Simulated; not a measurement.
Reaction: CH4N (SMILES N[CH2], doublet) → CH4N (SMILES C[NH], doublet)
Each species at its own B3LYP-D3(BJ)/def2-TZVP minimum.

Total energies in hartree. UHF or UKS for unpaired electrons; spin-orbit terms are left out. Cores are frozen in correlated methods. No relativity.

| species | HF/cc-pVTZ | CCSD(T)/cc-pVTZ | HF/cc-pVQZ | CCSD(T)/cc-pVQZ | CCSDT(Q)/cc-pVTZ |
|---|---|---|---|---|---|
| 1: CH4N (SMILES [CH2]N, doublet) | -94.63037 | -95.03819 | -94.63793 | -95.06838 | -95.03925 |
| 2: CH4N (SMILES C[NH], doublet) | -94.63067 | -95.02844 | -94.63773 | -95.05737 | -95.02960 |

Problem. Work out the isomerisation energy (enthalpy at 298 K, B3LYP-D3(BJ) rigid-rotor harmonic-oscillator terms) in kcal/mol: take Hartree-Fock from cc-pVQZ, extrapolate the CCSD(T) correlation energy as X^-3 (X = 3, 4), and add CCSDT(Q) - CCSD(T) in cc-pVTZ. The further terms named in the bracket sum to -0.00133 hartree. 1 hartree = 627.51 kcal/mol.

Solution. 
Species 1: correlation (64·(-0.43045) - 27·(-0.40782))/37 = -0.44696; step -0.00106; E1 = -94.63793 + (-0.44696) + (-0.00106) = -95.08595
Species 2: correlation (64·(-0.41964) - 27·(-0.39777))/37 = -0.43560; step -0.00116; E2 = -94.63773 + (-0.43560) + (-0.00116) = -95.07449
-1·E1 +1·E2 -0.00133 = 0.01013 hartree = 6.4 kcal/mol.
